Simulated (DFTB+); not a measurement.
# C3H3NO (SMILES C=C1N=C1O) at DFTB2-D4, part 2 of 2

DFTB+ 25.1.

## 3. The distorted shape at the same level

Input file dftb_in.hsd:

```
# DFTB2 energy and gradient
Geometry = GenFormat {
  8 C
  C N O H
     1  1     -0.617324      1.103015     -0.047553
     2  1     -0.390434     -0.184435     -0.055853
     3  2      0.576646     -1.267055      0.033607
     4  1     -0.670064     -1.552145     -0.128603
     5  3     -1.521554     -2.519955     -0.260813
     6  4      0.827710      2.372010      0.169940
     7  4     -1.616214      1.487455     -0.156283
     8  4     -1.084394     -3.386865     -0.231073
}

Hamiltonian = DFTB {
  SCC = Yes
  SlaterKosterFiles = Type2FileNames {
    Prefix = "slakos/"
    Separator = ""
    Suffix = ".spl"
    LowerCaseTypeName = Yes
  }
  MaxAngularMomentum {
    C = "p"
    N = "p"
    O = "p"
    H = "s"
  }
  Charge = 0
  SCCTolerance = 1e-08
  MaxSCCIterations = 300
  Filling = Fermi {
    Temperature [K] = 300
  }
  SpinPolarisation = Colinear {
    UnpairedElectrons = 0
  }
  SpinConstants {
    ShellResolvedSpin = No
    C = -0.023
    N = -0.026
    O = -0.028
    H = -0.072
  }
  Dispersion = DftD4 {
    s6 = 1.0
    s8 = 1.2916225
    s9 = 0.0
    a1 = 0.5965326
    a2 = 4.8778602
  }
}

Analysis {
  PrintForces = Yes
}

Options {
  WriteResultsTag = Yes
}

InputVersion = 25.1
```

Launch:

```bash
$ dftb+ > dftb.out
```

Standard output:

```text
|  DFTB+ development version (commit: a23bfb2)

Reading input file 'dftb_in.hsd'
Parser version: 14

--------------------------------------------------------------------------------
Reading SK-files:
./slakos/cc.spl
./slakos/cn.spl
./slakos/co.spl
./slakos/ch.spl
./slakos/nn.spl
./slakos/no.spl
./slakos/nh.spl
./slakos/oo.spl
./slakos/oh.spl
./slakos/hh.spl
Done.

Processed input in HSD format written to 'dftb_pin.hsd'

Starting initialization...
--------------------------------------------------------------------------------
OpenMP threads:              1
Chosen random seed:          324037793
Current stacksize:           unlimited
Mode:                        Static calculation
Self consistent charges:     Yes
SCC-tolerance:                 0.100000E-07
Max. scc iterations:                    300
Shell resolved Hubbard:      No
Spin polarisation:           Yes
Nr. of up electrons:            13.000000
Nr. of down electrons:          13.000000
Periodic boundaries:         No
Electronic solver:           Relatively robust
Mixer:                       Broyden mixer
Mixing parameter:                  0.200000
Nr. of chrg. vec. in memory:            300
Max. SCC-cycles:                        300
Electronic temperature:              0.950045E-03 H      0.258520E-01 eV
Initial charges:             Set automatically (system chrg:   0.000E+00)
Included shells:             C:  s, p
                             N:  s, p
                             O:  s, p
                             H:  s
Using DFT-D4 dispersion corrections
Spin coupling constants:     C   1(s)-1(s):  -0.230000E-01
                             C   1(s)-2(p):  -0.230000E-01
                             C   2(p)-1(s):  -0.230000E-01
                             C   2(p)-2(p):  -0.230000E-01
                             N   1(s)-1(s):  -0.260000E-01
                             N   1(s)-2(p):  -0.260000E-01
                             N   2(p)-1(s):  -0.260000E-01
                             N   2(p)-2(p):  -0.260000E-01
                             O   1(s)-1(s):  -0.280000E-01
                             O   1(s)-2(p):  -0.280000E-01
                             O   2(p)-1(s):  -0.280000E-01
                             O   2(p)-2(p):  -0.280000E-01
                             H   1(s)-1(s):  -0.720000E-01
Extra options:
                             Mulliken analysis
                             Force calculation
Force type                   original

--------------------------------------------------------------------------------

***  Geometry step: 0

 iSCC Total electronic   Diff electronic      SCC error
    1   -0.12176232E+02    0.00000000E+00    0.52164800E+00
    2   -0.12121557E+02   -0.12176232E+02    0.35906568E+00
    3   -0.12198281E+02    0.54674548E-01    0.17927872E+00
    4   -0.12214039E+02   -0.76724130E-01    0.49116549E-01
    5   -0.12214827E+02   -0.15757188E-01    0.12503376E-01
    6   -0.12214874E+02   -0.78828537E-03    0.65860052E-02
    7   -0.12214888E+02   -0.46905438E-04    0.10180367E-02
    8   -0.12214889E+02   -0.14587726E-04    0.63620814E-03
    9   -0.12214889E+02   -0.66243687E-06    0.19471884E-03
   10   -0.12214889E+02   -0.18381271E-06    0.43002952E-04
   11   -0.12214889E+02   -0.25152655E-07    0.20424529E-04
   12   -0.12214889E+02   -0.87597130E-09    0.15545333E-04
   13   -0.12214889E+02   -0.32342129E-10    0.27846689E-05
   14   -0.12214889E+02   -0.11465673E-09    0.29107061E-06
   15   -0.12214889E+02   -0.51461058E-11    0.26738678E-09

Total Energy:                      -11.6916531381 H         -318.1461 eV
Extrapolated to 0K:                -11.6916531381 H         -318.1461 eV
Total Mermin free energy:          -11.6916531381 H         -318.1461 eV
Force related energy:              -11.6916531381 H         -318.1461 eV

--------------------------------------------------------------------------------
--------------------------------------------------------------------------------
SCC                                    +       0.01 ( 84.0%)       0.03 ( 91.4%)
--------------------------------------------------------------------------------
Missing                                +       0.00 ( 16.0%)       0.00 (  8.6%)
Total                                  =       0.02 (100.0%)       0.04 (100.0%)
--------------------------------------------------------------------------------
```

detailed.out:

```text
Fermi distribution function

Calculation with static geometry

********************************************************************************
 iSCC Total electronic   Diff electronic      SCC error
   15   -0.12214889E+02   -0.51461058E-11    0.26738678E-09
********************************************************************************

 Total charge:    -0.00000000

 Atomic gross charges (e)
 Atom           Charge
    1      -0.25328277
    2       0.07699358
    3      -0.30545796
    4       0.38357362
    5      -0.30409474
    6      -0.04487782
    7       0.11870231
    8       0.32844379

Nr. of electrons (up):     13.00000000
Atom populations (up)
 Atom       Population
    1       2.12664139
    2       1.96150321
    3       2.65272898
    4       1.80821319
    5       3.15204737
    6       0.52243891
    7       0.44064884
    8       0.33577811

l-shell populations (up)
 Atom Sh.   l       Population
    1   1   0       0.65506868
    1   2   1       1.47157271
    2   1   0       0.56149560
    2   2   1       1.40000761
    3   1   0       0.80444509
    3   2   1       1.84828389
    4   1   0       0.52212314
    4   2   1       1.28609005
    5   1   0       0.84546022
    5   2   1       2.30658715
    6   1   0       0.52243891
    7   1   0       0.44064884
    8   1   0       0.33577811

Orbital populations (up)
 Atom Sh.   l   m       Population  Label
    1   1   0   0       0.65506868  s
    1   2   1  -1       0.45100410  p_y
    1   2   1   0       0.58499405  p_z
    1   2   1   1       0.43557456  p_x
    2   1   0   0       0.56149560  s
    2   2   1  -1       0.38798582  p_y
    2   2   1   0       0.49138205  p_z
    2   2   1   1       0.52063973  p_x
    3   1   0   0       0.80444509  s
    3   2   1  -1       0.58022825  p_y
    3   2   1   0       0.60215044  p_z
    3   2   1   1       0.66590520  p_x
    4   1   0   0       0.52212314  s
    4   2   1  -1       0.42841461  p_y
    4   2   1   0       0.41773685  p_z
    4   2   1   1       0.43993859  p_x
    5   1   0   0       0.84546022  s
    5   2   1  -1       0.58270121  p_y
    5   2   1   0       0.90085495  p_z
    5   2   1   1       0.82303099  p_x
    6   1   0   0       0.52243891  s
    7   1   0   0       0.44064884  s
    8   1   0   0       0.33577811  s

Nr. of electrons (down):     13.00000000
Atom populations (down)
 Atom       Population
    1       2.12664139
    2       1.96150321
    3       2.65272898
    4       1.80821319
    5       3.15204737
    6       0.52243891
    7       0.44064884
    8       0.33577811

l-shell populations (down)
 Atom Sh.   l       Population
    1   1   0       0.65506868
    1   2   1       1.47157271
    2   1   0       0.56149560
    2   2   1       1.40000761
    3   1   0       0.80444509
    3   2   1       1.84828389
    4   1   0       0.52212314
    4   2   1       1.28609005
    5   1   0       0.84546022
    5   2   1       2.30658715
    6   1   0       0.52243891
    7   1   0       0.44064884
    8   1   0       0.33577811

Orbital populations (down)
 Atom Sh.   l   m       Population  Label
    1   1   0   0       0.65506868  s
    1   2   1  -1       0.45100410  p_y
    1   2   1   0       0.58499405  p_z
    1   2   1   1       0.43557456  p_x
    2   1   0   0       0.56149560  s
    2   2   1  -1       0.38798582  p_y
    2   2   1   0       0.49138205  p_z
    2   2   1   1       0.52063973  p_x
    3   1   0   0       0.80444509  s
    3   2   1  -1       0.58022825  p_y
    3   2   1   0       0.60215044  p_z
    3   2   1   1       0.66590520  p_x
    4   1   0   0       0.52212314  s
    4   2   1  -1       0.42841461  p_y
    4   2   1   0       0.41773685  p_z
    4   2   1   1       0.43993859  p_x
    5   1   0   0       0.84546022  s
    5   2   1  -1       0.58270121  p_y
    5   2   1   0       0.90085495  p_z
    5   2   1   1       0.82303099  p_x
    6   1   0   0       0.52243891  s
    7   1   0   0       0.44064884  s
    8   1   0   0       0.33577811  s

Spin  up
Fermi level:                        -0.1604535913 H           -4.3662 eV
Band energy:                        -6.0060915871 H         -163.4341 eV
TS:                                  0.0000000000 H            0.0000 eV
Band free energy (E-TS):            -6.0060915871 H         -163.4341 eV
Extrapolated E(0K):                 -6.0060915871 H         -163.4341 eV
Input / Output electrons (up):     13.0000000000     13.0000000000

Spin  down
Fermi level:                        -0.1604535913 H           -4.3662 eV
Band energy:                        -6.0060915871 H         -163.4341 eV
TS:                                  0.0000000000 H            0.0000 eV
Band free energy (E-TS):            -6.0060915871 H         -163.4341 eV
Extrapolated E(0K):                 -6.0060915871 H         -163.4341 eV
Input / Output electrons (down):     13.0000000000     13.0000000000

Energy H0:                         -12.2398477320 H         -333.0632 eV
Energy SCC:                          0.0249584173 H            0.6792 eV
Energy SPIN:                         0.0000000000 H            0.0000 eV
Total Electronic energy:           -12.2148893148 H         -332.3840 eV
Repulsive energy:                    0.5255340225 H           14.3005 eV
Dispersion energy:                  -0.0022978458 H           -0.0625 eV
Total energy:                      -11.6916531381 H         -318.1461 eV
Extrapolated to 0:                 -11.6916531381 H         -318.1461 eV
Total Mermin free energy:          -11.6916531381 H         -318.1461 eV
Force related energy:              -11.6916531381 H         -318.1461 eV

Non-constrained calculation

SCC converged

Total Forces
    1      0.054097971835      0.047879295574      0.008124987488
    2      0.012136754357      0.038400957223      0.002662741784
    3      0.026488211317     -0.006024689428      0.003055172266
    4     -0.008279590434     -0.022748556056     -0.001669034425
    5     -0.023612797077     -0.015917479510     -0.003369275462
    6     -0.055522872235     -0.049494362774     -0.008377180942
    7     -0.009954747515      0.014895056462     -0.000805932136
    8      0.004647069754     -0.006990221492      0.000378521426

Maximal derivative component:        0.555229E-01 au

Dipole moment:   -0.81130363   -1.46998165   -0.14099346 au
Dipole moment:   -2.06212830   -3.73632098   -0.35836965 Debye
```

Wall time 0.12 s (1 thread of Intel Xeon Platinum 8223CL at 3.00GHz (Skylake/Cascade Lake), shared host).

## 4. What came out

What follows sums up all 2 parts.

At DFTB2-D4:

| quantity | value |
| --- | --- |
| first shape: total energy | -11.81701 Eh |
| first shape: dipole moment | 2.88 D |
| first shape: HOMO energy | -5.61 eV |
| first shape: LUMO energy | -0.99 eV |
| first shape: HOMO–LUMO gap | 4.62 eV |
| first shape: dispersion energy | -5.75 kJ/mol |
| first shape: largest force on an atom | 1.802 eV/Å |
| distorted shape: total energy | -11.69165 Eh |
| distorted shape: dipole moment | 4.28 D |
| distorted shape: HOMO energy | -5.76 eV |
| distorted shape: LUMO energy | -2.98 eV |
| distorted shape: HOMO–LUMO gap | 2.78 eV |
| distorted shape: dispersion energy | -6.03 kJ/mol |
| distorted shape: largest force on an atom | 3.849 eV/Å |
| energy change with the C1–H6 bond stretched from 1.075 to 1.935 Å | 3.411 eV |

With the C1–H6 bond stretched from 1.075 to 1.935 Å the energy rises by 3.41 eV (329 kJ/mol). The first shape isn't relaxed at this level, so the change isn't measured from a minimum. The largest force (first shape) is 1.80 eV/Å: the shape isn't a stationary point for this species at this level. The dipole (first shape) comes from point charges on the atoms alone, without atomic dipoles, so it is partial. The dipole (distorted shape) comes from point charges on the atoms alone, without atomic dipoles, so it is partial.
